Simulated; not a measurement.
in.yaml

```yaml
crystal:
  periodic: [false, false, false]
  atoms:
    - {symbol: B, position_ang: [-2.131656, 0.000000, 0.000000]}
    - {symbol: H, position_ang: [-2.728390, 1.033571, 0.000000]}
    - {symbol: H, position_ang: [-2.728390, -1.033571, 0.000000]}
    - {symbol: H, position_ang: [-0.689656, 0.000000, 0.000000]}
    - {symbol: N, position_ang: [1.659428, 0.000000, 0.000000]}
    - {symbol: C, position_ang: [0.499344, 0.000000, 0.000000]}
basis:
  gaussian: {orbitals: cc-pVDZ}
magnetization: {spin_polarized: false, initial_magnetization: 1}
correlation: {method: sc_nevpt2, electrons: outside_noble_gas, active_space: {window: {electrons: 9, orbitals: 9}}}
```

```sh
$ dft run in.yaml --threads 2 --pin off --events-out ev --progress --plain --max-ram 16896MiB --backend cuda --devices 0, --max-vram 18GiB
```

Log:

```
530 factors; integrals over basis functions are off by at most 1.4e-3 eV
mean field evaluation 1: about -3224.4018 eV, gradient 2.7e1 eV
mean field evaluation 2: about -3224.4039 eV, gradient 2.7e1 eV
mean field evaluation 4: about -3226.8706 eV, gradient 3.6e0 eV
mean field evaluation 8: about -3226.9560 eV, gradient 9.1e-2 eV
mean field -3226.95607859 eV, -118.5884485789 hartree, gradient 1.8e-6 eV, S^2 0.750000; 0 other end points of the search recorded, 0 dependent functions left out
reference -3226.95607859 eV, -118.5884485789 hartree; 11, 10 occupied and 46, 47 virtual orbitals, 530 factors
state -3230.97622264 eV, -118.7361861475 hartree
state -3230.97622264 eV, -118.7361861475 hartree; corrected -3236.69904559 eV, -118.9464960121 hartree
Total energy: -3236.69904559 eV, -118.9464960121 hartree
```

For the same geometry and basis UCCSDT(Q) lies 1532.0 meV lower.

Ran on 2 threads of AMD EPYC 7R13 with a shared H100 80 GB, shared host: 6.5 s wall, 0.82 GiB peak host memory.
